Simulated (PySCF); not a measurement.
PySCF input (CCSD(T)/cc-pVDZ):

```python
from pyscf import gto, scf, mp, cc as ccmod

mol = gto.M(
    atom='''
    O    -1.58087049    0.06927437    0.19064789
    C    -0.63884525   -0.04486036   -0.50883688
    S     1.03000221   -0.01781455    0.09548989
    ''',
    basis='cc-pvdz',
    charge=0,
    spin=2,
    verbose=4,
)

mf = scf.UHF(mol)
mf.conv_tol = 1e-10
mf.max_cycle = 100
mf.kernel()
mo, _, stable, _ = mf.stability(return_status=True)
if not stable:
    mf.kernel(mf.make_rdm1(mo, mf.mo_occ))
mp2 = mp.MP2(mf, frozen=7).run()
cc = ccmod.CCSD(mf, frozen=7)
cc.max_cycle = 100
cc.kernel()
et = cc.ccsd_t()
print(f'E(CCSD(T)) = {cc.e_tot + et:.9f}')
```

End of the output:

```
Extra cycle  E= -510.2038128292  delta_E= -2.16e-12  |g|= 8.53e-07  |ddm|= 1.72e-06
converged SCF energy = -510.2038128292  <S^2> = 2.0255409  2S+1 = 3.0169792
uhf_internal: lowest eigs of H = [0.02577119 0.17155151 0.21001636]
<class 'pyscf.scf.uhf.UHF'> wavefunction is stable in the internal stability analysis

******** <class 'pyscf.mp.ump2.UMP2'> ********
nocc = (np.int64(9), np.int64(7)), nmo = (39, 39)
frozen orbitals 7
E(UMP2) = -510.598618030219  E_corr = -0.39480520101978
E(SCS-UMP2) = -510.582950878801  E_corr = -0.37913804960142
E_corr(same-spin) = -0.109186374948826
E_corr(oppo-spin) = -0.285618826070954

******** <class 'pyscf.cc.uccsd.UCCSD'> ********
CC2 = 0
CCSD nocc = (np.int64(9), np.int64(7)), nmo = (39, 39)
frozen orbitals 7
max_cycle = 100
direct = 0
conv_tol = 1e-07
conv_tol_normt = 1e-06
diis_space = 6
diis_start_cycle = 0
diis_start_energy_diff = 1e+09
Init t2, MP2 energy = -0.394805203173293
Init E_corr(UCCSD) = -0.394805203174144
cycle = 1  E_corr(UCCSD) = -0.396815029144724  dE = -0.00200982597  norm(t1,t2) = 0.109879
cycle = 2  E_corr(UCCSD) = -0.412793807997485  dE = -0.0159787789  norm(t1,t2) = 0.0361341
cycle = 3  E_corr(UCCSD) = -0.412657723237668  dE = 0.00013608476  norm(t1,t2) = 0.0239765
cycle = 4  E_corr(UCCSD) = -0.415699540448351  dE = -0.00304181721  norm(t1,t2) = 0.0112194
cycle = 5  E_corr(UCCSD) = -0.415837893388629  dE = -0.00013835294  norm(t1,t2) = 0.00377653
cycle = 6  E_corr(UCCSD) = -0.415627273204471  dE = 0.000210620184  norm(t1,t2) = 0.00197902
cycle = 7  E_corr(UCCSD) = -0.415626436422201  dE = 8.3678227e-07  norm(t1,t2) = 0.000809558
cycle = 8  E_corr(UCCSD) = -0.415669090779365  dE = -4.26543572e-05  norm(t1,t2) = 0.000301675
cycle = 9  E_corr(UCCSD) = -0.415665413991432  dE = 3.67678793e-06  norm(t1,t2) = 0.000149928
cycle = 10  E_corr(UCCSD) = -0.415664604904762  dE = 8.09086669e-07  norm(t1,t2) = 7.13992e-05
cycle = 11  E_corr(UCCSD) = -0.415664098837683  dE = 5.06067079e-07  norm(t1,t2) = 3.49324e-05
cycle = 12  E_corr(UCCSD) = -0.415662585425714  dE = 1.51341197e-06  norm(t1,t2) = 1.36826e-05
cycle = 13  E_corr(UCCSD) = -0.415662579550181  dE = 5.87553289e-09  norm(t1,t2) = 6.13269e-06
cycle = 14  E_corr(UCCSD) = -0.415662396928388  dE = 1.82621793e-07  norm(t1,t2) = 2.75371e-06
cycle = 15  E_corr(UCCSD) = -0.415662378210447  dE = 1.87179411e-08  norm(t1,t2) = 1.57011e-06
cycle = 16  E_corr(UCCSD) = -0.415662363529444  dE = 1.46810032e-08  norm(t1,t2) = 8.51896e-07
UCCSD converged
E(UCCSD) = -510.619475192729  E_corr = -0.4156623635294436
UCCSD(T) correction = -0.0156854916652923
E(CCSD(T)) = -510.635160684
```
